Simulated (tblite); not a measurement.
Species: C6H8 (triplet state).
Cartesian coordinates in Å at the GFN2-xTB level; atoms count from 1:
```xyz
14
C6H8 angstrom
C      1.580    0.355    0.903
C      0.252    0.053    0.698
C     -0.629   -0.153    1.736
C     -0.252   -0.053   -0.701
C     -0.969   -1.172   -1.064
C      0.018    0.971   -1.582
H      2.255    0.499    0.080
H      1.982    0.431    1.898
H     -0.305   -0.077    2.759
H     -1.665   -0.374    1.557
H     -1.341   -1.289   -2.066
H     -1.158   -1.967   -0.366
H      0.568    1.842   -1.277
H     -0.336    0.934   -2.597
```

Computed geometry: GFN2-xTB, gas phase. This method treats the open shell by occupation alone, without spin polarisation.

Masses are those of the commonest isotopes; rigid-rotor values at the optimised geometry. The values belong to one conformer with, in the numbering `[CH2:1][C:2](=[CH2:3])[C:4]([CH2:5])=[CH2:6]`, H–C1–C2–C3 179° and 1°, C2–C4–C5–H -179° and -1°.

**Question.** What are A, B and C (cm⁻¹)?

**Answer.** Ia = 94.72, Ib = 153.84, Ic = 213.69 u·Å²; 505379 MHz·u·Å²/I gives 5335, 3285 and 2365 MHz, that is A = 0.17797, B = 0.10958, C = 0.07889 cm⁻¹.

**Question.** What kind of rotor is it?

**Answer.** An asymmetric top: κ = (2 × 3285 − 5335 − 2365)/(5335 − 2365) = -0.38.

**Question.** Is it planar, by Δ = Ic − Ia − Ib?

**Answer.** Not planar: Δ = Ic − Ia − Ib = -34.87 u·Å². For a rigid frame Δ = −2 Σ m c², so Σ m c² = 17.43 u·Å² lies off the ab plane: 4.65 from hydrogen and 12.79 from heavier atoms. The atom farthest from that plane is 0.93 Å away.

**Question.** Where do the levels up to J = 4 lie, in K?

**Answer.** Above 0(0,0), as E/k:
J = 1: 1(0,1) 0.271, 1(1,1) 0.370, 1(1,0) 0.414
J = 2: 2(0,2) 0.802, 2(1,2) 0.868, 2(1,1) 1.000, 2(2,1) 1.295, 2(2,0) 1.307
J = 3: 3(0,3) 1.572, 3(1,3) 1.608, 3(1,2) 1.871, 3(2,2) 2.109, 3(2,1) 2.163, 3(3,1) 2.718, 3(3,0) 2.720
J = 4: 4(0,4) 2.570, 4(1,4) 2.586, 4(1,3) 3.014, 4(2,3) 3.184, 4(2,2) 3.326, 4(3,2) 3.821, 4(3,1) 3.835, 4(4,1) 4.649, 4(4,0) 4.649
The levels of one J sum to (2J + 1)J(J + 1)(A + B + C)/3.

For this open shell read J as N, the rotation without spin; fine and hyperfine splittings come on top. Its GFN2-xTB frequencies are all real (lowest 81 cm⁻¹). Zero-point vibration and centrifugal distortion are left out.

Wall time of the runs with 14 atoms in the input: GFN2-xTB geometry optimisation, 0.2 s; GFN2-xTB harmonic vibrations run, 0.23 s. They ran on one thread of Arm Neoverse V2. The times give a sense of scale, and aren't a controlled comparison. The hosts were shared with other jobs.
